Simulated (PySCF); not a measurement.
# MgB⁺: the SCF solver's settings, part 2 of 3

PySCF 2.14.0; each run moves one setting of the base script, with the edits that it forces.

## (4) Level shift 1 hartree

Edit 2 changes level shift: none → 1 hartree.

input.py

```python
from pyscf import gto, scf, mcscf, mrpt

mol = gto.M(
    atom='Mg 0 0 0; B 0 0 2.27',
    basis='3-21g',
    charge=1,
    spin=0,
    verbose=4,
)
mf = scf.RHF(mol)
mf = mf.density_fit(auxbasis='def2-universal-jkfit')
mf.level_shift = 1.0
mf.kernel()
mc = mcscf.CASSCF(mf, 8, 10)
mc.kernel()
mc.analyze()
mrpt.NEVPT(mc).kernel()
mf.dip_moment()
print('orbital energies (hartree):', mf.mo_energy[..., max(0, mol.nelec[1]-3):mol.nelec[0]+3].round(4))
```

On the command line:

```sh
> OMP_NUM_THREADS=1 python input.py
```

The log of the run:

```text
[lines on the frontier levels of each cycle are left out]
PySCF version 2.14.0

[INPUT] verbose = 4
[INPUT] num. atoms = 2
[INPUT] num. electrons = 16
[INPUT] charge = 1
[INPUT] spin (= nelec alpha-beta = 2S) = 0
[INPUT] symmetry False subgroup None
[INPUT] Mole.unit = angstrom
[INPUT] Symbol           X                Y                Z      unit          X                Y                Z       unit  Magmom
[INPUT]  1 Mg     0.000000000000   0.000000000000   0.000000000000 AA    0.000000000000   0.000000000000   0.000000000000 Bohr   0.0
[INPUT]  2 B      0.000000000000   0.000000000000   2.270000000000 AA    0.000000000000   0.000000000000   4.289678302763 Bohr   0.0

nuclear repulsion = 13.9870628437004
number of shells = 12
number of NR pGTOs = 42
number of NR cGTOs = 22
basis = 3-21g
ecp = {}

******** <class 'pyscf.df.df_jk.DFRHF'> ********
method = DFRHF
initial guess = minao
damping factor = 0
level_shift factor = 1.0
DIIS = <class 'pyscf.scf.diis.CDIIS'>
diis_start_cycle = 1
diis_space = 8
diis_damp = 0
SCF conv_tol = 1e-09
SCF conv_tol_grad = None
SCF max_cycles = 50
direct_scf = False
Set gradient conv threshold to 3.16228e-05
Initial guess from minao.
******** <class 'pyscf.df.df.DF'> ********
auxbasis = def2-universal-jkfit
init E= -222.675000086511
cycle= 1 E= -222.486779740206  delta_E= 0.188  |g|= 0.253  |ddm|= 0.986
cycle= 2 E= -222.527599930391  delta_E= -0.0408  |g|= 0.195  |ddm|= 0.229
cycle= 3 E= -222.555714565454  delta_E= -0.0281  |g|= 0.159  |ddm|= 0.181
cycle= 4 E= -222.577163697215  delta_E= -0.0214  |g|= 0.131  |ddm|= 0.194
cycle= 5 E= -222.591278577054  delta_E= -0.0141  |g|= 0.106  |ddm|= 0.16
cycle= 6 E= -222.599713300604  delta_E= -0.00843  |g|= 0.088  |ddm|= 0.135
cycle= 7 E= -222.605042036425  delta_E= -0.00533  |g|= 0.0714  |ddm|= 0.109
cycle= 8 E= -222.608393467261  delta_E= -0.00335  |g|= 0.0579  |ddm|= 0.0935
cycle= 9 E= -222.610484880659  delta_E= -0.00209  |g|= 0.0462  |ddm|= 0.0714
cycle= 10 E= -222.611772428427  delta_E= -0.00129  |g|= 0.037  |ddm|= 0.0535
[... 20 lines of further cycles left out ...]
cycle= 31 E= -222.613884866689  delta_E= -5.57e-08  |g|= 0.000248  |ddm|= 0.000261
cycle= 32 E= -222.613884901115  delta_E= -3.44e-08  |g|= 0.000195  |ddm|= 0.000205
cycle= 33 E= -222.613884922398  delta_E= -2.13e-08  |g|= 0.000154  |ddm|= 0.000161
cycle= 34 E= -222.613884935563  delta_E= -1.32e-08  |g|= 0.000121  |ddm|= 0.000126
cycle= 35 E= -222.613884943707  delta_E= -8.14e-09  |g|= 9.5e-05  |ddm|= 9.94e-05
cycle= 36 E= -222.613884948745  delta_E= -5.04e-09  |g|= 7.47e-05  |ddm|= 7.82e-05
cycle= 37 E= -222.613884951861  delta_E= -3.12e-09  |g|= 5.87e-05  |ddm|= 6.15e-05
cycle= 38 E= -222.613884953789  delta_E= -1.93e-09  |g|= 4.62e-05  |ddm|= 4.83e-05
cycle= 39 E= -222.613884954981  delta_E= -1.19e-09  |g|= 3.63e-05  |ddm|= 3.8e-05
cycle= 40 E= -222.613884955719  delta_E= -7.37e-10  |g|= 2.86e-05  |ddm|= 2.99e-05
Extra cycle  E= -222.613884956821  delta_E= -1.1e-09  |g|= 1.27e-05  |ddm|= 9.76e-05
converged SCF energy = -222.613884956821

******** <class 'pyscf.mcscf.df.DFCASSCF'> ********
CAS (5e+5e, 8o), ncore = 3, nvir = 11
max_cycle_macro = 50
max_cycle_micro = 4
conv_tol = 1e-07
conv_tol_grad = None
orbital rotation max_stepsize = 0.02
orbital rotation threshold for CI restart = 0.01
augmented hessian ah_max_cycle = 30
augmented hessian ah_conv_tol = 1e-12
augmented hessian ah_linear dependence = 1e-14
augmented hessian ah_level shift = 1e-08
augmented hessian ah_start_tol = 2.5
augmented hessian ah_start_cycle = 3
augmented hessian ah_grad_trust_region = 3
kf_trust_region = 3
kf_interval = 4
ci_response_space = 4
ci_grad_trust_region = 3
with_dep4 0
natorb = False
canonicalization = True
sorting_mo_energy = False
ao2mo_level = 2
internal_rotation = False
******** <class 'pyscf.fci.direct_spin1.FCISolver'> ********
max. cycles = 50
conv_tol = 1e-08
davidson only = False
linear dependence = 1e-12
level shift = 0.001
max iter space = 12
nroots = 1
pspace_size = 400
spin = None
DFCASCI/DFCASSCF: density fitting for JK matrix and 2e integral transformation
CASCI E = -222.643797200647  S^2 = 0.0000000
Set conv_tol_grad to 0.000316228
macro iter   1 ( 21 JK    4 micro), CASSCF E = -222.674682938283  dE = -3.08857376e-02  S^2 = 0.0000000
               |grad[o]|=0.0567  |grad[c]|=0.0392  |ddm|=0.114  |maxRot[o]|=0.311
macro iter   2 ( 21 JK    4 micro), CASSCF E = -222.684055198302  dE = -9.37226002e-03  S^2 = 0.0000000
               |grad[o]|=0.0299  |grad[c]|=0.0198  |ddm|=0.026  |maxRot[o]|=0.242
macro iter   3 ( 17 JK    4 micro), CASSCF E = -222.684183249151  dE = -1.28050849e-04  S^2 = 0.0000000
               |grad[o]|=0.00478  |grad[c]|=0.00205  |ddm|=0.000963  |maxRot[o]|=0.0564
macro iter   4 (  7 JK    2 micro), CASSCF E = -222.684194264918  dE = -1.10157673e-05  S^2 = 0.0000000
               |grad[o]|=0.00203  |grad[c]|=0.00499  |ddm|=0.000178  |maxRot[o]|=0.0699
macro iter   5 (  7 JK    2 micro), CASSCF E = -222.684201908094  dE = -7.64317579e-06  S^2 = 0.0000000
               |grad[o]|=0.00164  |grad[c]|=0.00504  |ddm|=0.000187  |maxRot[o]|=0.0699
macro iter   6 (  7 JK    2 micro), CASSCF E = -222.684207878539  dE = -5.97044507e-06  S^2 = 0.0000000
               |grad[o]|=0.00136  |grad[c]|=0.00537  |ddm|=0.000217  |maxRot[o]|=0.0699
macro iter   7 (  7 JK    2 micro), CASSCF E = -222.684212723252  dE = -4.84471309e-06  S^2 = 0.0000000
               |grad[o]|=0.00112  |grad[c]|=0.00585  |ddm|=0.00024  |maxRot[o]|=0.0699
macro iter   8 (  7 JK    2 micro), CASSCF E = -222.684216580967  dE = -3.85771503e-06  S^2 = 0.0000000
               |grad[o]|=0.000897  |grad[c]|=0.00646  |ddm|=0.000259  |maxRot[o]|=0.0699
macro iter   9 (  7 JK    2 micro), CASSCF E = -222.684219497807  dE = -2.91683961e-06  S^2 = 0.0000000
               |grad[o]|=0.000687  |grad[c]|=0.00715  |ddm|=0.000278  |maxRot[o]|=0.0699
macro iter  10 (  7 JK    2 micro), CASSCF E = -222.684221502339  dE = -2.00453198e-06  S^2 = 0.0000000
               |grad[o]|=0.000484  |grad[c]|=0.00785  |ddm|=0.000304  |maxRot[o]|=0.0699
[... 16 lines of further cycles left out ...]
macro iter  19 (  6 JK    1 micro), CASSCF E = -222.684229344292  dE = -1.69515485e-06  S^2 = 0.0000000
               |grad[o]|=8.1e-05  |grad[c]|=0.023  |ddm|=0.000243  |maxRot[o]|=0.0799
macro iter  20 (  6 JK    1 micro), CASSCF E = -222.684231139766  dE = -1.79547422e-06  S^2 = 0.0000000
               |grad[o]|=8.64e-05  |grad[c]|=0.0228  |ddm|=0.000243  |maxRot[o]|=0.0799
macro iter  21 (  6 JK    1 micro), CASSCF E = -222.684232943316  dE = -1.80355016e-06  S^2 = 0.0000000
               |grad[o]|=8.71e-05  |grad[c]|=0.0214  |ddm|=0.000235  |maxRot[o]|=0.0799
macro iter  22 (  6 JK    1 micro), CASSCF E = -222.684234668812  dE = -1.72549585e-06  S^2 = 0.0000000
               |grad[o]|=8.36e-05  |grad[c]|=0.0187  |ddm|=0.00022  |maxRot[o]|=0.0799
macro iter  23 (  6 JK    1 micro), CASSCF E = -222.684236242741  dE = -1.57392930e-06  S^2 = 0.0000000
               |grad[o]|=7.67e-05  |grad[c]|=0.0152  |ddm|=0.0002  |maxRot[o]|=0.0799
macro iter  24 (  6 JK    1 micro), CASSCF E = -222.684237606558  dE = -1.36381692e-06  S^2 = 0.0000000
               |grad[o]|=6.73e-05  |grad[c]|=0.0112  |ddm|=0.000175  |maxRot[o]|=0.0799
macro iter  25 (  6 JK    1 micro), CASSCF E = -222.684238716190  dE = -1.10963239e-06  S^2 = 0.0000000
               |grad[o]|=5.59e-05  |grad[c]|=0.00703  |ddm|=0.000146  |maxRot[o]|=0.0799
macro iter  26 (  6 JK    1 micro), CASSCF E = -222.684239540048  dE = -8.23857846e-07  S^2 = 0.0000000
               |grad[o]|=4.31e-05  |grad[c]|=0.00323  |ddm|=0.000115  |maxRot[o]|=0.0799
macro iter  27 (  3 JK    1 micro), CASSCF E = -222.684239698669  dE = -1.58620622e-07  S^2 = 0.0000000
               |grad[o]|=2.96e-05  |grad[c]|=0.000112  |ddm|=5.13e-06  |maxRot[o]|= 0.02
macro iter  28 (  1 JK    1 micro), CASSCF E = -222.684239698673  dE = -4.34852154e-12  S^2 = 0.0000000
               |grad[o]|=2.59e-05  |grad[c]|=2.13e-06  |ddm|=    0  |maxRot[o]|=    0
1-step CASSCF converged in  28 macro (201 JK  45 micro) steps
CASSCF canonicalization
Density matrix diagonal elements [1.99999244 1.99999922 1.99999922 1.9102572  1.73806266 0.23748519
 0.05710204 0.05710204]
CASSCF energy = -222.684239698673
CASCI E = -222.684239698673  E(CI) = -51.5396889324376  S^2 = 0.0000000
Natural occ [1.99999922 1.99999922 1.99999526 1.92078362 1.73641457 0.22860403
 0.05710204 0.05710204]
Natural orbital (expansion on meta-Lowdin AOs) in CAS space
               #1        #2        #3        #4        #5
0 Mg 1s         -0.00000  -0.00000   0.00086  -0.00017  -0.00031
0 Mg 2s          0.00001   0.00000  -0.12458   0.00082   0.00006
0 Mg 3s         -0.00000  -0.00000  -0.00079   0.44562  -0.57395
0 Mg 4s         -0.00000  -0.00000  -0.00175  -0.05952   0.05980
0 Mg 2px         0.76234   0.64716   0.00000   0.00000   0.00000
0 Mg 2py         0.64716  -0.76234   0.00000   0.00000   0.00000
0 Mg 2pz        -0.00002  -0.00001   0.12378   0.00247  -0.00027
0 Mg 3px         0.00257   0.00218   0.00000  -0.00000   0.00000
0 Mg 3py         0.00218  -0.00257   0.00000  -0.00000   0.00000
0 Mg 3pz        -0.00000  -0.00000  -0.00372   0.01652   0.01888
0 Mg 4px        -0.00319  -0.00271  -0.00000  -0.00000  -0.00000
0 Mg 4py        -0.00271   0.00319  -0.00000  -0.00000  -0.00000
0 Mg 4pz         0.00000   0.00000  -0.00295  -0.04156   0.01260
1 B 1s          -0.00000  -0.00000  -0.98441   0.00106  -0.00114
1 B 2s           0.00000   0.00000  -0.00018   0.81676   0.57106
1 B 3s          -0.00000  -0.00000   0.00722   0.02170   0.04279
1 B 2px         -0.00074  -0.00063  -0.00000   0.00000  -0.00000
1 B 2py         -0.00063   0.00074  -0.00000   0.00000  -0.00000
1 B 2pz         -0.00000  -0.00000  -0.00267  -0.35752   0.58179
1 B 3px          0.00023   0.00019   0.00000  -0.00000   0.00000
1 B 3py          0.00019  -0.00023   0.00000  -0.00000   0.00000
1 B 3pz         -0.00000  -0.00000  -0.00300  -0.02179  -0.00859
               #6        #7        #8
0 Mg 1s          0.00083   0.00000  -0.00000
0 Mg 2s         -0.00425  -0.00000   0.00000
0 Mg 3s          0.66224   0.00000  -0.00000
0 Mg 4s         -0.07900  -0.00000   0.00000
0 Mg 2px        -0.00000   0.00084  -0.00057
0 Mg 2py        -0.00000   0.00057   0.00084
0 Mg 2pz        -0.00296   0.00000  -0.00000
0 Mg 3px        -0.00000  -0.03117   0.02119
0 Mg 3py        -0.00000  -0.02119  -0.03117
0 Mg 3pz        -0.14197   0.00000  -0.00000
0 Mg 4px         0.00000  -0.02065   0.01404
0 Mg 4py         0.00000  -0.01404  -0.02065
0 Mg 4pz         0.04096  -0.00000   0.00000
1 B 1s          -0.00269  -0.00000   0.00000
1 B 2s          -0.04434  -0.00000   0.00000
1 B 3s          -0.12583   0.00000  -0.00000
1 B 2px         -0.00000   0.82225  -0.55902
1 B 2py         -0.00000   0.55902   0.82225
1 B 2pz          0.71799   0.00000  -0.00000
1 B 3px         -0.00000  -0.07999   0.05438
1 B 3py         -0.00000  -0.05438  -0.07999
1 B 3pz          0.00495  -0.00000   0.00000
<mo_coeff-mcscf|mo_coeff-hf>  1      1        0.99999980
<mo_coeff-mcscf|mo_coeff-hf>  2      3        0.99095489
<mo_coeff-mcscf|mo_coeff-hf>  3      4        0.99165328
<mo_coeff-mcscf|mo_coeff-hf>  4      2       -0.98421827
<mo_coeff-mcscf|mo_coeff-hf>  5      5        1.00000000
<mo_coeff-mcscf|mo_coeff-hf>  6      6        1.00000000
<mo_coeff-mcscf|mo_coeff-hf>  7      7        0.99963516
<mo_coeff-mcscf|mo_coeff-hf>  8      8        0.99830772
<mo_coeff-mcscf|mo_coeff-hf>  9      9        0.94827126
<mo_coeff-mcscf|mo_coeff-hf>  10     10       0.73074240
<mo_coeff-mcscf|mo_coeff-hf>  10     12      -0.54662325
<mo_coeff-mcscf|mo_coeff-hf>  11     11       0.73074240
<mo_coeff-mcscf|mo_coeff-hf>  11     13       0.54662325
<mo_coeff-mcscf|mo_coeff-hf>  12     11      -0.65549458
<mo_coeff-mcscf|mo_coeff-hf>  12     12      -0.42881673
<mo_coeff-mcscf|mo_coeff-hf>  12     13       0.61856620
<mo_coeff-mcscf|mo_coeff-hf>  13     10       0.65549458
<mo_coeff-mcscf|mo_coeff-hf>  13     12       0.61856620
<mo_coeff-mcscf|mo_coeff-hf>  13     13       0.42881673
<mo_coeff-mcscf|mo_coeff-hf>  14     14       0.98861590
<mo_coeff-mcscf|mo_coeff-hf>  15     15       0.96936789
<mo_coeff-mcscf|mo_coeff-hf>  16     16       0.99896996
<mo_coeff-mcscf|mo_coeff-hf>  17     17       0.99896996
<mo_coeff-mcscf|mo_coeff-hf>  18     18       0.98677487
<mo_coeff-mcscf|mo_coeff-hf>  19     20       0.96074062
<mo_coeff-mcscf|mo_coeff-hf>  20     19       0.96074062
<mo_coeff-mcscf|mo_coeff-hf>  21     21       0.98964941
<mo_coeff-mcscf|mo_coeff-hf>  22     22       0.99930855
** Largest CI components **
  [alpha occ-orbitals] [beta occ-orbitals]            CI coefficient
  [0 1 2 3 4]          [0 1 2 3 4]                    -0.906311826900
  [0 1 2 3 5]          [0 1 2 3 5]                     0.324558513053
  [0 1 2 4 6]          [0 1 2 4 6]                     0.121249449852
  [0 1 2 4 7]          [0 1 2 4 7]                     0.121249449852
 ** Mulliken pop on meta-lowdin orthogonal AOs  **
 ** Mulliken pop  **
pop of  0 Mg 1s           2.00000
pop of  0 Mg 2s           1.99991
pop of  0 Mg 3s           1.05371
pop of  0 Mg 4s           0.01446
pop of  0 Mg 2px          1.99994
pop of  0 Mg 2py          1.99994
pop of  0 Mg 2pz          1.99960
pop of  0 Mg 3px          0.00010
pop of  0 Mg 3py          0.00010
pop of  0 Mg 3pz          0.00599
pop of  0 Mg 4px          0.00007
pop of  0 Mg 4py          0.00007
pop of  0 Mg 4pz          0.00413
pop of  1 B 1s            1.99981
pop of  1 B 2s            1.84809
pop of  1 B 3s            0.00782
pop of  1 B 2px           0.05645
pop of  1 B 2py           0.05645
pop of  1 B 2pz           0.95119
pop of  1 B 3px           0.00053
pop of  1 B 3py           0.00053
pop of  1 B 3pz           0.00109
 ** Mulliken atomic charges  **
charge of    0Mg =      0.92197
charge of    1B =      0.07803
Mulliken spin population analysis on meta-Lowdin AOs:
 ** Mulliken pop on meta-lowdin orthogonal AOs  **
 ** Mulliken pop  **
pop of  0 Mg 1s          -0.00000
pop of  0 Mg 2s           0.00000
pop of  0 Mg 3s          -0.00000
pop of  0 Mg 4s          -0.00000
pop of  0 Mg 2px          0.00000
pop of  0 Mg 2py          0.00000
pop of  0 Mg 2pz          0.00000
pop of  0 Mg 3px         -0.00000
pop of  0 Mg 3py         -0.00000
pop of  0 Mg 3pz         -0.00000
pop of  0 Mg 4px         -0.00000
pop of  0 Mg 4py         -0.00000
pop of  0 Mg 4pz          0.00000
pop of  1 B 1s           -0.00000
pop of  1 B 2s           -0.00000
pop of  1 B 3s           -0.00000
pop of  1 B 2px          -0.00000
pop of  1 B 2py          -0.00000
pop of  1 B 2pz           0.00000
pop of  1 B 3px          -0.00000
pop of  1 B 3py          -0.00000
pop of  1 B 3pz           0.00000
 ** Mulliken atomic charges  **
charge of    0Mg =     12.00000
charge of    1B =      5.00000
spop of 0 Mg 1s        -0.00000
spop of 0 Mg 2s         0.00000
spop of 0 Mg 3s        -0.00000
spop of 0 Mg 4s        -0.00000
spop of 0 Mg 2px        0.00000
spop of 0 Mg 2py        0.00000
spop of 0 Mg 2pz        0.00000
spop of 0 Mg 3px       -0.00000
spop of 0 Mg 3py       -0.00000
spop of 0 Mg 3pz       -0.00000
spop of 0 Mg 4px       -0.00000
spop of 0 Mg 4py       -0.00000
spop of 0 Mg 4pz        0.00000
spop of 1 B 1s         -0.00000
spop of 1 B 2s         -0.00000
spop of 1 B 3s         -0.00000
spop of 1 B 2px        -0.00000
spop of 1 B 2py        -0.00000
spop of 1 B 2pz         0.00000
spop of 1 B 3px        -0.00000
spop of 1 B 3py        -0.00000
spop of 1 B 3pz         0.00000
Mulliken atomic spins:
spin of  0Mg =     -0.00000
spin of  1B =      0.00000

******** <class 'pyscf.mrpt.nevpt2.NEVPT'> ********
NEVPT2 (5e+5e, 8o), ncore = 3, nvir = 11
root = 0

WARN: Active orbitals [0 1] (occs = [1.99999922 1.99999922]) are canonicalized with core orbitals

Natural occ [1.99999922 1.99999922 1.99999526 1.92078362 1.73641457 0.22860403
 0.05710204 0.05710204]
Natural orbital (expansion on meta-Lowdin AOs) in CAS space
               #1        #2        #3        #4        #5
0 Mg 1s         -0.00000  -0.00000   0.00086  -0.00017  -0.00031
0 Mg 2s         -0.00000  -0.00000  -0.12458   0.00082   0.00006
0 Mg 3s         -0.00000  -0.00000  -0.00079   0.44562  -0.57395
0 Mg 4s          0.00000   0.00000  -0.00175  -0.05952   0.05980
0 Mg 2px         0.92479   0.38044   0.00000   0.00000   0.00000
0 Mg 2py         0.38044  -0.92479   0.00000   0.00000   0.00000
0 Mg 2pz        -0.00001  -0.00000   0.12378   0.00247  -0.00027
0 Mg 3px         0.00312   0.00128   0.00000  -0.00000   0.00000
0 Mg 3py         0.00128  -0.00312   0.00000  -0.00000   0.00000
0 Mg 3pz        -0.00000  -0.00000  -0.00372   0.01652   0.01888
0 Mg 4px        -0.00387  -0.00159  -0.00000  -0.00000  -0.00000
0 Mg 4py        -0.00159   0.00387  -0.00000  -0.00000  -0.00000
0 Mg 4pz         0.00000   0.00000  -0.00295  -0.04156   0.01260
1 B 1s           0.00000   0.00000  -0.98441   0.00106  -0.00114
1 B 2s           0.00000   0.00000  -0.00018   0.81676   0.57106
1 B 3s          -0.00000  -0.00000   0.00722   0.02170   0.04279
1 B 2px         -0.00089  -0.00037  -0.00000   0.00000  -0.00000
1 B 2py         -0.00037   0.00089  -0.00000   0.00000  -0.00000
1 B 2pz         -0.00000  -0.00000  -0.00267  -0.35752   0.58179
1 B 3px          0.00027   0.00011   0.00000  -0.00000   0.00000
1 B 3py          0.00011  -0.00027   0.00000  -0.00000   0.00000
1 B 3pz         -0.00000  -0.00000  -0.00300  -0.02179  -0.00859
               #6        #7        #8
0 Mg 1s          0.00083   0.00000  -0.00000
0 Mg 2s         -0.00425  -0.00000   0.00000
0 Mg 3s          0.66224   0.00000  -0.00000
0 Mg 4s         -0.07900  -0.00000   0.00000
0 Mg 2px        -0.00000   0.00084  -0.00057
0 Mg 2py        -0.00000   0.00057   0.00084
0 Mg 2pz        -0.00296   0.00000  -0.00000
0 Mg 3px        -0.00000  -0.03117   0.02119
0 Mg 3py        -0.00000  -0.02119  -0.03117
0 Mg 3pz        -0.14197   0.00000  -0.00000
0 Mg 4px         0.00000  -0.02065   0.01404
0 Mg 4py         0.00000  -0.01404  -0.02065
0 Mg 4pz         0.04096  -0.00000   0.00000
1 B 1s          -0.00269  -0.00000   0.00000
1 B 2s          -0.04434  -0.00000   0.00000
1 B 3s          -0.12583   0.00000  -0.00000
1 B 2px         -0.00000   0.82225  -0.55902
1 B 2py         -0.00000   0.55902   0.82225
1 B 2pz          0.71799   0.00000  -0.00000
1 B 3px         -0.00000  -0.07999   0.05438
1 B 3py         -0.00000  -0.05438  -0.07999
1 B 3pz          0.00495  -0.00000   0.00000
<CAS-nat-orb|mo-hf>  4      5        0.64396579
<CAS-nat-orb|mo-hf>  4      6        0.76505428
<CAS-nat-orb|mo-hf>  5      5       -0.76505428
<CAS-nat-orb|mo-hf>  5      6        0.64396579
<CAS-nat-orb|mo-hf>  6      2       -0.98425346
<CAS-nat-orb|mo-hf>  7      7        0.97629960
<CAS-nat-orb|mo-hf>  8      8        0.97366075
<CAS-nat-orb|mo-hf>  9      9        0.94513812
<CAS-nat-orb|mo-hf>  10     10       0.72778924
<CAS-nat-orb|mo-hf>  10     12      -0.57253045
<CAS-nat-orb|mo-hf>  11     11       0.72778924
<CAS-nat-orb|mo-hf>  11     13       0.57253045
Using density fitting integrals for NEVPT2
Sr    (-1)',   E = -0.00418019374555
Si    (+1)',   E = -0.00000281484653
Sijrs (0)  ,   E = -0.00034205709651
Sijr  (+1) ,   E = -0.00014516850293
Srsi  (-1) ,   E = -0.00142686234697
Srs   (-2) ,   E = -0.00537082197000
Sij   (+2) ,   E = -0.00001711077002
Sir   (0)' ,   E = -0.00043487204982
Nevpt2 Energy = -0.011919901328315

WARN: System has nonzero charge 1; the dipole moment is origin-dependent.
Location of origin: [0. 0. 0.]

Dipole moment(X, Y, Z, Debye): -0.00000, -0.00000,  0.23183
orbital energies (hartree): [-2.5051 -0.7607 -0.4746 -0.2031 -0.1802 -0.1802]
```

Wall time 5.3 s (1 thread of Arm Neoverse V2, shared host).

Outcome: E(SCF) = -222.613885 Eh (no change), 40 cycles, E(CAS) − E(SCF) = -0.07035 Eh, NEVPT2 = -0.01192 Eh.

Natural occupations of the active orbitals: 2.00, 2.00, 2.00, 1.92, 1.74, 0.23, 0.06, 0.06. 2 lie more than 0.1 from a whole number, so several configurations matter.

(Part 2 of 3 ends here.)
